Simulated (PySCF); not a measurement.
**Which basis set comes closest?**

Molecule: SMILES CC(C)[N+](=O)[O-], C₃H₇NO₂.

Numbering as in the mapped SMILES `[CH3:1][CH:2]([CH3:3])[N+:4](=[O:5])[O-:6]` (H(Xn): hydrogen on atom n).

Geometry PBE0-D3(BJ)/def2-SVP throughout; GIAO in PySCF 2.14.0 with density-fitted response routines, gas phase, one conformer, non-relativistic; equivalent atoms averaged; functional PBE0.

Reference values (measured; solution, not stated per compound (mostly CDCl3 or CCl4); Pretsch, Buehlmann, Badertscher, Structure Determination of Organic Compounds, 4th ed. (2009)): δ(C2) = 78.8 ppm, δ(C1/C3) = 20.8 ppm, δ(H(C2)) = 4.44 ppm, δ(H(C1)/H(C3)) = 1.53 ppm. Computed shifts are taken against TMS, calculated as an isolated molecule at each level.

Problem. How do the basis sets pcSseg-0, cc-pVDZ, aug-cc-pVDZ, cc-pVTZ, IGLO-III, pcSseg-2 perform against the reference? Times are CPU seconds on 1 thread of an Arm Neoverse V1, shared host.

Solution. 
| basis set | functions | C2 | C1/C3 | H(C2) | H(C1)/H(C3) | mean abs. error C | mean abs. error H | core-s |
| --- | --- | --- | --- | --- | --- | --- | --- | --- |
| pcSseg-0 | 68 | 86.5 | 24.6 | 4.47 | 1.83 | 5.8 | 0.16 | 4.9 |
| cc-pVDZ | 119 | 79.2 | 21.8 | 4.12 | 1.31 | 0.7 | 0.27 | 9.4 |
| aug-cc-pVDZ | 201 | 78.8 | 21.3 | 4.65 | 1.47 | 0.2 | 0.14 | 19 |
| cc-pVTZ | 278 | 80.0 | 22.0 | 4.49 | 1.38 | 1.2 | 0.10 | 31 |
| IGLO-III | 280 | 83.3 | 22.7 | 4.61 | 1.41 | 3.2 | 0.15 | 31 |
| pcSseg-2 | 314 | 83.7 | 23.1 | 4.52 | 1.39 | 3.6 | 0.11 | 41 |

For ¹³C the closest is aug-cc-pVDZ (0.2 ppm) and the furthest pcSseg-0 (5.8 ppm).

For ¹H the closest is cc-pVTZ (0.10 ppm, with pcSseg-2 practically level) and the furthest cc-pVDZ (0.27 ppm). Where a smaller basis beats a larger one, errors probably cancel; the largest sets show where the functional converges. One molecule is a small sample, and vibrational and solvent effects are absent from the calculation.

A small basis that lands close on one nucleus may do so by chance; judge by the trend and by all nuclei.
